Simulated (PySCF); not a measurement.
**CH3NS (thioformamide): levels of theory compared**

Wanted: a comparison of 3 runs (B3LYP/aug-cc-pVDZ, r2SCAN/aug-cc-pVDZ, SCS-MP2/aug-cc-pVDZ) of CH3NS (thioformamide). 

The calculation is run with PySCF 2.14.0.

1 further run of the same task is left out (set aside as unsound or not needed).

## Step 1: The molecule

CH3NS: 6 atoms, total charge 0, spin state singlet. SMILES: `NC=S`. The shape is that of a PBE0-D4/def2-TZVP optimisation. This is one conformer, not always the lowest.

Bond lengths: N1–C2 1.334 Å, C2–S3 1.630 Å, N1–H4 1.007 Å, N1–H5 1.005 Å, C2–H6 1.092 Å. Angles: N1–C2–S3 126.0°, N1–C2–H6 112.7°, S3–C2–H6 121.3°, C2–N1–H4 119.2°, C2–N1–H5 121.6°, H4–N1–H5 119.2°.

## Step 2: A single-point energy at B3LYP/aug-cc-pVDZ (run 1)

mol.xyz

```xyz
6
CH3NS
N     -0.636300    -0.048520    -0.353380
C      0.513110     0.141070     0.297200
S      1.569440    -1.020450     0.735440
H     -0.905950    -0.983900    -0.612500
H     -1.239950     0.718840    -0.591650
H      0.699650     1.192950     0.524900
```

run.py

```python
from pyscf import gto, dft

system = gto.Mole()
system.atom = 'mol.xyz'
system.spin = 0
system.verbose = 3
system.basis = 'aug-cc-pvdz'
system.max_memory = 1860
system.build()

myscf = dft.RKS(system)
myscf.xc = 'b3lyp'
myscf.conv_tol = 1e-10
myscf.grids.level = 5
myscf.kernel()
if not myscf.converged:
    myscf = myscf.newton().run(myscf.mo_coeff, myscf.mo_occ)

etot = myscf.e_tot
print('E = %.10f Eh' % etot)
```

On the command line:

```bash
OMP_NUM_THREADS=1 python run.py
```

What it wrote:

```text
converged SCF energy = -492.888795125528
E = -492.8887951255 Eh
```

Run time: 17 s. Hardware: 1 thread of Arm Neoverse V1, shared host; peak memory 0.5 GiB.

## Step 3: The energy at r2SCAN/aug-cc-pVDZ (run 2)

calc.py

```python
from pyscf import gto, dft

molecule = gto.M(
    atom=[
    ('N', (-0.636300, -0.048520, -0.353380)),
    ('C', (0.513110, 0.141070, 0.297200)),
    ('S', (1.569440, -1.020450, 0.735440)),
    ('H', (-0.905950, -0.983900, -0.612500)),
    ('H', (-1.239950, 0.718840, -0.591650)),
    ('H', (0.699650, 1.192950, 0.524900)),
],
    max_memory=1860,
    verbose=3,
    basis='aug-cc-pvdz',
)

mf = dft.RKS(molecule, xc='r2scan')
mf.grids.level = 5
mf.conv_tol = 1e-10
mf.kernel()
if not mf.converged:
    mf = mf.newton().run(mf.mo_coeff, mf.mo_occ)

etot = mf.e_tot
print('Final energy', etot)
```

On the command line:

```bash
OMP_NUM_THREADS=1 python calc.py
```

What it wrote:

```text
converged SCF energy = -492.788985365731
Final energy -492.78898536573075
```

Run time: 35 s. Hardware: 1 thread of Arm Neoverse V1, shared host; peak memory 0.53 GiB.

## Step 4: The energy at SCS-MP2/aug-cc-pVDZ (run 3)

input.xyz

```xyz
6
CH3NS
N     -0.636300    -0.048520    -0.353380
C      0.513110     0.141070     0.297200
S      1.569440    -1.020450     0.735440
H     -0.905950    -0.983900    -0.612500
H     -1.239950     0.718840    -0.591650
H      0.699650     1.192950     0.524900
```

job.py

```python
from pyscf import gto, mp

molecule = gto.Mole()
molecule.atom = 'input.xyz'
molecule.max_memory = 1860
molecule.verbose = 4
molecule.spin = 0
molecule.basis = 'aug-cc-pvdz'
molecule.build()

hf = molecule.RHF()
hf.conv_tol = 1e-10
hf.kernel()
if not hf.converged:
    hf = hf.newton().run(hf.mo_coeff, hf.mo_occ)

pt = mp.MP2(hf, frozen=7).run()
e_final = hf.e_tot + 1.2 * pt.e_corr_os + pt.e_corr_ss / 3
print('E(%s) = %.9f' % ('SCS-MP2', e_final))
```

On the command line:

```bash
OMP_NUM_THREADS=1 python job.py
```

What it wrote:

```text
PySCF version 2.14.0

[... 64 lines left out ...]
converged SCF energy = -491.607876820368
[... 1 line left out ...]
******** <class 'pyscf.mp.mp2.RMP2'> ********
nocc = 9, nmo = 93
frozen orbitals 7
E(RMP2) = -492.06364635727  E_corr = -0.455769536902083
E(SCS-RMP2) = -492.053035939808  E_corr = -0.445159119440153
E_corr(same-spin) = -0.117420374818092
E_corr(oppo-spin) = -0.338349162083991
E(SCS-MP2) = -492.053035940
```

It took 2.9 s on 1 thread of Arm Neoverse V1, shared host; peak memory 0.25 GiB.

## Step 5: The series

```csv
run,level,integration grid,frozen core orbitals,energy (Eh),dipole moment (D) of the reference,HOMO energy (eV),LUMO energy (eV),wall time
1,B3LYP/aug-cc-pVDZ,5,–,-492.888795,4.38,-6.08,-1.32,17 s
2,r2SCAN/aug-cc-pVDZ,5,–,-492.788985,4.46,-5.34,-1.84,35 s
3,SCS-MP2/aug-cc-pVDZ,–,7,-492.053036,4.85,-9.03,0.63,2.9 s
```

## Step 6: Outcome

| quantity | value |
| --- | --- |
| run 3: total energy | -492.05304 Eh |
| run 3: dipole moment (Hartree–Fock density) | 4.85 D |
| run 3: HOMO energy (Hartree–Fock orbitals) | -9.03 eV |
| run 3: LUMO energy (Hartree–Fock orbitals) | 0.63 eV |
| run 3: HOMO–LUMO gap (Hartree–Fock orbitals) | 9.66 eV |
| run 3: correlation energy (7 core orbitals frozen) | -445.2 mEh |

Totals of different functionals can't be ranked against each other. All runs together took 55 s, the longest 35 s.
